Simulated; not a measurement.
Input file:

```yaml
crystal:
  periodic: [false, false, false]
  atoms:
    - {symbol: C, position_ang: [0.000000, -0.816970, 0.768839]}
    - {symbol: C, position_ang: [0.000000, 0.461908, 1.020060]}
    - {symbol: Si, position_ang: [0.000000, 0.106896, -0.828106]}
    - {symbol: H, position_ang: [0.000000, 1.252374, 1.757882]}
basis:
  gaussian: {orbitals: STO-3G}
total_charge: 1
magnetization: {spin_polarized: false, initial_magnetization: 2}
correlation: {active_space: {ras: {orbitals: [5, 2, 6], electrons: 12, max_holes: 3, max_particles: 3}, fixed_orbitals: true}}
```

```sh
$ dft run in.yaml --threads 1 --pin off --events-out ev --progress --plain --max-ram 2393MiB
```

Log:

```
242 factors; integrals over basis functions are off by at most 4.7e-5 eV
mean field evaluation 1: about -9807.9608 eV, gradient 2.1e1 eV
mean field evaluation 2: about -9807.9961 eV, gradient 2.1e1 eV
mean field evaluation 4: about -9811.1404 eV, gradient 2.0e0 eV
mean field evaluation 8: about -9811.3433 eV, gradient 9.9e-2 eV
mean field evaluation 16: about -9805.5469 eV, gradient 7.8e0 eV
mean field evaluation 32: about -9809.6001 eV, gradient 2.3e-5 eV
mean field evaluation 64: about -9810.8964 eV, gradient 5.6e0 eV
mean field evaluation 96: about -9810.5508 eV, gradient 5.1e-2 eV
mean field evaluation 128: about -9811.3419 eV, gradient 2.2e-6 eV
mean field -9811.34189675 eV, -360.5601643392 hartree, gradient 2.2e-6 eV, S^2 2.000000; 13 other end points of the search recorded, 0 dependent functions left out
reference -9811.34189675 eV, -360.5601643392 hartree; 14, 12 occupied and 6, 8 virtual orbitals, 242 factors
state -9816.49000972 eV, -360.7493540011 hartree
Total energy: -9816.49000972 eV, -360.7493540011 hartree
```

Ran on 1 thread of Arm Neoverse V1, shared host: 1.1 s wall, 0.17 GiB peak host memory.
